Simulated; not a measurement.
The input, for the program:

```yaml
crystal:
  periodic: [false, false, false]
  atoms:
    - {symbol: F, position_ang: [-0.011583, -0.283350, 1.365084]}
    - {symbol: Si, position_ang: [-0.012416, 0.362960, -0.087712]}
    - {symbol: O, position_ang: [0.035548, -0.300681, -1.466991]}
basis:
  gaussian: {orbitals: cc-pVDZ, point_charges: [{charge: 1.00, position_ang: [3.834, 0.393, 0.778]}]}
magnetization: {spin_polarized: true, initial_magnetization: 1}
correlation: {method: ccsd_t, electrons: outside_noble_gas}
```

```sh
$ dft run in.yaml --threads 1 --pin off --events-out ev --progress --plain --max-ram 2393MiB
```

Problem. Roughly how long does this take on 1 thread of Arm Neoverse V1, shared host, and how much host memory?

Solution. 4.6 s wall and 0.12 GiB.

```
443 factors; integrals over basis functions are off by at most 5.8e-4 eV
mean field evaluation 1: about -12600.4043 eV, gradient 3.2e1 eV
mean field evaluation 2: about -12600.4519 eV, gradient 3.2e1 eV
mean field evaluation 4: about -12604.9082 eV, gradient 3.4e0 eV
mean field evaluation 8: about -12605.0221 eV, gradient 5.6e-1 eV
mean field evaluation 16: about -12605.0304 eV, gradient 2.5e-6 eV
mean field evaluation 32: about -12604.9243 eV, gradient 7.8e-1 eV
mean field evaluation 64: about -12605.0295 eV, gradient 1.6e-1 eV
mean field evaluation 96: about -12603.4388 eV, gradient 2.3e-4 eV
mean field evaluation 128: about -12602.4457 eV, gradient 7.5e-3 eV
mean field evaluation 160: about -12601.7992 eV, gradient 9.8e0 eV
mean field evaluation 192: about -12603.4380 eV, gradient 2.9e-1 eV
mean field evaluation 224: about -12604.3688 eV, gradient 2.6e0 eV
mean field evaluation 256: about -12600.6091 eV, gradient 3.2e-2 eV
mean field evaluation 288: about -12601.0680 eV, gradient 1.6e-1 eV
mean field -12605.03042811 eV, -463.2263242367 hartree, gradient 5.1e-6 eV, S^2 0.769386; 8 other end points of the search recorded, 0 dependent functions left out
determinant -12605.03042811 eV, -463.2263242367 hartree, with singles and doubles -12617.54765839 eV, -463.6863239648 hartree
determinant -12603.43884888 eV, -463.1678347788 hartree, with singles and doubles -12615.09355154 eV, -463.5961372014 hartree
determinant -12602.44566144 eV, -463.1313358134 hartree, with singles and doubles -12613.45849346 eV, -463.5360499255 hartree
7 core orbitals not correlated: weight in the atoms' cores, before any rotation towards them, 1.000 or more for the frozen orbitals, at most 0.000 for the correlated occupied ones
reference -12605.03042811 eV, -463.2263242367 hartree; 9, 8 occupied and 30, 31 virtual orbitals, 443 factors
second order -12.46621016 eV of doubles, -0.00000000 eV of singles
cycle   1  -12.51856644 eV  change   -1.3e-3 eV  update   2.1e-3
cycle   2  -12.51851475 eV  change    5.2e-5 eV  update   1.7e-3
cycle   3  -12.51837341 eV  change    1.4e-4 eV  update   1.2e-3
cycle   4  -12.51943740 eV  change   -1.1e-3 eV  update   5.3e-4
cycle   5  -12.51984096 eV  change   -4.0e-4 eV  update   2.8e-4
cycle   6  -12.51932415 eV  change    5.2e-4 eV  update   1.2e-4
cycle   7  -12.51932774 eV  change   -3.6e-6 eV  update   5.4e-5
cycle   8  -12.51928113 eV  change    4.7e-5 eV  update   1.6e-5
cycle   9  -12.51927651 eV  change    4.6e-6 eV  update   8.7e-6
perturbative correction -0.39349652 eV, -0.0144607303 hartree
Total energy: -12617.94320115 eV, -463.7008598930 hartree
```
